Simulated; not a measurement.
A run for the program: U-CCSD(T)/cc-pV(T+d)Z on ClF, a point of a bond scan (R = 3.282 Å). Files ending in .json are basis or fitting sets from the Basis Set Exchange.

Input:
```yaml
crystal:
  periodic: [false, false, false]
  atoms:
    - {symbol: Cl, position_ang: [-0.00000000, -0.00000000, -0.56801217]}
    - {symbol: F, position_ang: [0.00000000, 0.00000000, 2.71383595]}
basis:
  gaussian:
    orbitals: cc-pV_T+d_Z.json
correlation: {method: ccsd_t, electrons: outside_noble_gas}
scf: {omitted_lower_state_checks: [cluster_reference]}
magnetization: {spin_polarized: true, initial_magnetization: 0}
```

Program output:

```
Functional definition: HF
[...]
these checks for a lower state are left out or cut short: cluster_reference
integrals: 0.06 GiB planned
420 factors; integrals over basis functions are off by at most 4.3e-4 eV
mean field: 0.11 GiB planned
mean field evaluation 1: about -15195.5323 eV, gradient 3.2e1 eV
mean field evaluation 2: about -15195.5329 eV, gradient 3.2e1 eV
mean field evaluation 4: about -15198.3296 eV, gradient 1.7e1 eV
mean field evaluation 8: about -15201.6150 eV, gradient 3.6e0 eV
mean field evaluation 16: about -15201.6589 eV, gradient 3.1e-4 eV
mean field evaluation 32: about -15208.1833 eV, gradient 2.3e-1 eV
mean field evaluation 64: about -15208.1991 eV, gradient 8.2e-2 eV
mean field evaluation 96: about -15201.6589 eV, gradient 2.0e-3 eV
mean field evaluation 128: about -15208.1983 eV, gradient 3.0e-5 eV
mean field evaluation 160: about -15208.1685 eV, gradient 8.9e-6 eV
mean field evaluation 192: about -15208.2042 eV, gradient 1.1e-3 eV
mean field evaluation 224: about -15208.1761 eV, gradient 2.3e-1 eV
mean field evaluation 256: about -15208.1686 eV, gradient 2.0e-1 eV
mean field evaluation 288: about -15208.2007 eV, gradient 2.4e-1 eV
mean field evaluation 320: about -15208.2019 eV, gradient 3.0e-1 eV
mean field evaluation 352: about -15208.1899 eV, gradient 1.5e-1 eV
mean field evaluation 384: about -15208.1798 eV, gradient 8.8e-1 eV
mean field evaluation 416: about -15208.1738 eV, gradient 1.1e-4 eV
mean field evaluation 448: about -15208.1738 eV, gradient 2.8e-6 eV
mean field -15208.20422277 eV, -558.8911966959 hartree, gradient 1.7e-6 eV, S^2 1.013198; 29 other end points of the search recorded, 0 dependent functions left out
6 core orbitals not correlated
reference -15208.20422277 eV, -558.8911966959 hartree; 7, 7 occupied and 56, 56 virtual orbitals, 420 factors
second order -9.76500683 eV of doubles, -0.00000000 eV of singles
coupled cluster: 0.18 GiB planned
cycle   1  -10.48542211 eV  change   -7.2e-1 eV  update   4.6e-2
cycle   2  -10.70414495 eV  change   -2.2e-1 eV  update   1.4e-2
cycle   3  -10.71816165 eV  change   -1.4e-2 eV  update   4.1e-3
cycle   4  -10.71763842 eV  change    5.2e-4 eV  update   1.4e-3
cycle   5  -10.71766451 eV  change   -2.6e-5 eV  update   6.0e-4
cycle   6  -10.71785949 eV  change   -1.9e-4 eV  update   2.5e-4
cycle   7  -10.71789994 eV  change   -4.0e-5 eV  update   1.3e-4
cycle   8  -10.71792663 eV  change   -2.7e-5 eV  update   7.7e-5
cycle   9  -10.71792397 eV  change    2.7e-6 eV  update   5.5e-5
cycle  10  -10.71790444 eV  change    2.0e-5 eV  update   3.3e-5
cycle  11  -10.71791214 eV  change   -7.7e-6 eV  update   1.8e-5
cycle  12  -10.71791271 eV  change   -5.7e-7 eV  update   9.7e-6
coupled cluster: 0.18 GiB planned
perturbative correction -0.25682621 eV, -0.0094381892 hartree
Total energy: -15219.17896170 eV, -559.2945109123 hartree
Checks for a lower state left out: cluster_reference
```

The calculation finished and met its thresholds. Its determinant has ⟨S²⟩ = 1.01, a mixture of spin states.

Cost: about 21 core-seconds (a rough figure).
